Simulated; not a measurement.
in.yaml

```yaml
crystal:
  periodic: [false, false, false]
  atoms:
    - {symbol: Hf, position_ang: [0.000000, -0.121241, -0.018486]}
    - {symbol: O, position_ang: [0.000000, 0.641435, -1.871397]}
    - {symbol: F, position_ang: [0.000000, 0.598877, 1.749663]}
basis:
  gaussian: {orbitals: def2-SVP}
magnetization: {spin_polarized: true, initial_magnetization: 5}
hamiltonian: {xc: {name: r2SCAN}}
output: {forces: true}
```

```sh
$ dft run in.yaml --threads 1 --pin off --events-out ev --progress --plain --max-ram 4096MiB --backend cpu
```

Log:

```
605 factors; their error is unknown
mean field evaluation 1: about -6055.0106 eV, gradient 2.5e1 eV
mean field evaluation 2: about -5975.8243 eV, gradient 1.2e2 eV
mean field evaluation 4: about -6055.2706 eV, gradient 2.4e1 eV
mean field evaluation 8: about -6057.9363 eV, gradient 6.2e-1 eV
mean field evaluation 16: about -6057.9039 eV, gradient 1.9e-1 eV
mean field evaluation 32: about -6057.9041 eV, gradient 2.0e-5 eV
mean field evaluation 64: about -6057.0851 eV, gradient 4.6e0 eV
mean field evaluation 96: about -6057.8799 eV, gradient 1.4e0 eV
mean field evaluation 128: about -6057.8872 eV, gradient 3.2e-1 eV
mean field evaluation 160: about -6057.6419 eV, gradient 2.3e0 eV
mean field -6057.90412050 eV, -222.6238702336 hartree, gradient 7.1e-6 eV, S^2 8.757254; 8 other end points of the search recorded, 0 dependent functions left out
the calculation of the forces begins
reference -6057.90415760 eV, -222.6238715968 hartree; 17, 12 occupied and 43, 48 virtual orbitals, 605 factors
Total energy: -6057.90415760 eV, -222.6238715968 hartree
Atom 0 at     0.000000    -0.121241    -0.018486 Å, force    -0.000000    -1.311134     3.157288 eV/Å
Atom 1 at     0.000000     0.641435    -1.871397 Å, force    -0.000000     1.320744    -4.478396 eV/Å
Atom 2 at     0.000000     0.598877     1.749663 Å, force     0.000000    -0.009610     1.321108 eV/Å
Dipole moment:     0.000000     0.260052    -0.624439 e Å
```

Forces (eV/Å):
```
Hf   0.000 -1.311  3.157
O    0.000  1.321 -4.478
F    0.000 -0.010  1.321
```

Ran on 1 thread of AMD EPYC 7R13, shared host: 34 s wall, 0.23 GiB peak host memory.
